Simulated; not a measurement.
# Other spins and charges of H$_{3}$Ge–As, triplet at one geometry

Geometry (PBE0/def2-TZVP stationary point for this spin, not checked as a minimum):

```tsv
atom	x (Å)	y (Å)	z (Å)
Ge	-1.1919	-0.0082	0.0021
As	1.2253	0.0085	-0.0022
H	-1.7348	1.4325	0.0050
H	-1.7176	-0.7358	1.2530
H	-1.7221	-0.7324	-1.2488
```

Basis cc-pVDZ. Only valence electrons are correlated (noble-gas cores and the filled d shells of p-block atoms frozen). R marks a restricted (for open shells ROHF) determinant, U an unrestricted one. Active spaces: valence = (12e, 11o) chosen from the atoms' valence shells. No spin–orbit coupling is included, and no scalar relativity.

Gaps are energies of the second state less the first, at fixed atoms, for a selection of the levels run; each method lands on the state that its own search finds for that charge and spin.

For open shells CISD is restricted-active-space CI with the open shells as a complete middle space.

Removing an electron, to the quartet: 9.336 eV at UCCSDT(Q).

```json
{"level": "UHF", "gap (eV)": "8.765", "error (meV)": "-571"}
{"level": "UMP2", "gap (eV)": "9.283", "error (meV)": "-53"}
{"level": "CISD", "gap (eV)": "9.208", "error (meV)": "-128"}
{"level": "UCCSD", "gap (eV)": "9.317", "error (meV)": "-19"}
{"level": "UCCSD(T)", "gap (eV)": "9.334", "error (meV)": "-2"}
{"level": "BCCD(T)", "gap (eV)": "9.343", "error (meV)": "7"}
{"level": "UCCSDT", "gap (eV)": "9.335", "error (meV)": "-1"}
{"level": "CASSCF (valence space)", "gap (eV)": "8.638", "error (meV)": "-698"}
{"level": "NEVPT2 (valence space)", "gap (eV)": "9.194", "error (meV)": "-142"}
{"level": "PBE", "gap (eV)": "9.651", "error (meV)": "315"}
{"level": "r2SCAN", "gap (eV)": "9.785", "error (meV)": "449"}
{"level": "PBE0", "gap (eV)": "9.719", "error (meV)": "383"}
{"level": "B3LYP", "gap (eV)": "9.781", "error (meV)": "445"}
{"level": "wB97M-V", "gap (eV)": "9.661", "error (meV)": "325"}
{"level": "B2PLYP", "gap (eV)": "9.594", "error (meV)": "258"}
{"level": "RPA-PBE", "gap (eV)": "9.542", "error (meV)": "206"}
```

In so small a basis the reference is far from its limit while semilocal and hybrid functionals are nearer theirs (RPA and double hybrids share part of the reference's basis error), so the functionals' errors here hold much of the reference's basis and frozen-core error, which can add to them or hide them.

Full CI isn't at hand for all of this; UCCSDT(Q) serves as the reference, and is uncertain by the last step of the cluster series or more. The frozen core follows each run's orbitals, which can shift R against U totals by a few meV for light atoms and by up to 0.1 eV past Ca.

Cost: 117 timed runs behind this (inputs of 5 atoms; 8 unconverged or failed) lasted 2.9 s to 5.8 min of wall time each (median 31 s), on one thread of Intel Xeon at 2.5 GHz. For example: PBE/cc-pVDZ (7 runs), 4.7 to 53 s each; B3LYP/cc-pVDZ (7 runs), 9 to 73 s each; r2SCAN/cc-pVDZ (6 runs), 12 s to 1.9 min each; BCCD(T)/cc-pVDZ (7 runs), 20 to 91 s each; CCSD(T)/cc-pVDZ (13 runs), 19 s to 2 min each; CCSDT(Q)/cc-pVDZ (14 runs), 85 s to 5.8 min each. Launch command: `dft run in.yaml --threads 1 --pin off --events-out ev --progress --plain --max-ram 2393MiB`. Each time covers all that its run computed. The hosts were shared, so the times are rough. The program was a development build.
